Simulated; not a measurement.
Input file:

```yaml
crystal:
  periodic: [false, false, false]
  atoms:
    - {symbol: B, position_ang: [0.000000, 0.000000, -1.463800]}
    - {symbol: O, position_ang: [0.000000, 0.000000, -0.181300]}
    - {symbol: Ge, position_ang: [0.000000, 0.000000, 1.645100]}
basis:
  gaussian: {orbitals: "6-31G*"}
magnetization: {spin_polarized: false, initial_magnetization: 1}
correlation: {method: ccsd, electrons: outside_noble_gas}
```

```sh
$ dft run in.yaml --threads 1 --pin off --events-out ev --progress --plain --max-ram 2393MiB
```

Roughly how long does this take on 1 thread of Arm Neoverse V2, shared host, and how much host memory?

3.4 s wall and 0.15 GiB.

```
578 factors; integrals over basis functions are off by at most 5.9e-4 eV
mean field evaluation 1: about -59171.6571 eV, gradient 3.2e1 eV
mean field evaluation 2: about -59171.6743 eV, gradient 3.2e1 eV
mean field evaluation 4: about -59173.7838 eV, gradient 2.4e0 eV
mean field evaluation 8: about -59173.8094 eV, gradient 1.2e-1 eV
mean field evaluation 16: about -59173.7865 eV, gradient 4.2e-1 eV
mean field evaluation 32: about -59173.7871 eV, gradient 2.5e-1 eV
mean field evaluation 64: about -59170.2764 eV, gradient 1.7e-3 eV
mean field evaluation 96: about -59173.8094 eV, gradient 5.2e-4 eV
mean field -59173.80944945 eV, -2174.5973878185 hartree, gradient 6.2e-6 eV, S^2 0.750000; 2 other end points of the search recorded, 0 dependent functions left out
mean field evaluation 128: about -59172.7522 eV, gradient 5.5e0 eV
16 core orbitals not correlated: weight in the atoms' cores, before any rotation towards them, 0.995 or more for the frozen orbitals, at most 0.006 for the correlated occupied ones
reference -59173.80944945 eV, -2174.5973878185 hartree; 7, 6 occupied and 42, 43 virtual orbitals, 578 factors
second order -7.98430441 eV of doubles, -0.05633105 eV of singles
cycle   1  -8.24600747 eV  change   -2.0e-1 eV  update   1.0e-1
cycle   2  -8.59003997 eV  change   -3.4e-1 eV  update   3.8e-2
cycle   3  -8.71431501 eV  change   -1.2e-1 eV  update   2.1e-2
cycle   4  -8.71101912 eV  change    3.3e-3 eV  update   4.7e-3
cycle   5  -8.71150072 eV  change   -4.8e-4 eV  update   2.0e-3
cycle   6  -8.71194929 eV  change   -4.5e-4 eV  update   7.6e-4
cycle   7  -8.71155317 eV  change    4.0e-4 eV  update   3.6e-4
cycle   8  -8.71155978 eV  change   -6.6e-6 eV  update   1.1e-4
cycle   9  -8.71159474 eV  change   -3.5e-5 eV  update   4.2e-5
cycle  10  -8.71159143 eV  change    3.3e-6 eV  update   1.7e-5
cycle  11  -8.71159114 eV  change    2.9e-7 eV  update   7.7e-6
Total energy: -59182.52104058 eV, -2174.9175328878 hartree
```
